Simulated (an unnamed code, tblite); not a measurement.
Forces on the cluster C₄⁻ at its PBE-D4/def2-TZVPD geometry. The state is a doublet with charge -1.

The xTB rows come from tblite. At PBE-D4/def2-TZVPD the highest occupied level of the charge -1 doublet lies above zero (up to 0.58 eV). The electron is either unbound and held by the finite basis, or the level is raised by self-interaction error. Another isomer (doublet) lies 1.31 eV lower at PBE0-D4/def2-TZVPD; other spin states weren't run for this one.

GFN1-xTB (tblite), largest force 2.34 eV/Å:

```xyz
4
positions Å, forces eV/Å
C     0.175    0.528    0.476    0.047    0.142    0.128
C    -0.175   -0.529   -0.476   -0.046   -0.142   -0.127
C     1.136   -0.527    0.167   -2.107    0.977   -0.309
C    -1.136    0.527   -0.166    2.106   -0.977    0.309
```

GFN2-xTB (tblite), largest force 1.89 eV/Å:

```
C 0.451 1.366 1.229
C -0.450 -1.366 -1.228
C 0.002 -0.002 -0.001
C -0.003 0.002 0.000
```

PBE-D4/def2-TZVPD (unnamed code), largest force 0.01 eV/Å:

```
C 0.001 0.001 0.002
C -0.001 -0.001 -0.001
C 0.005 -0.002 0.001
C -0.006 0.002 -0.001
```

Wall time with 4 atoms in the input: PBE-D4/def2-TZVPD single point in the unnamed code, 1.1 s on 4 threads, on Arm Neoverse V1. Time covers all that its run computed. The hosts were shared, and the unnamed code was a development build.
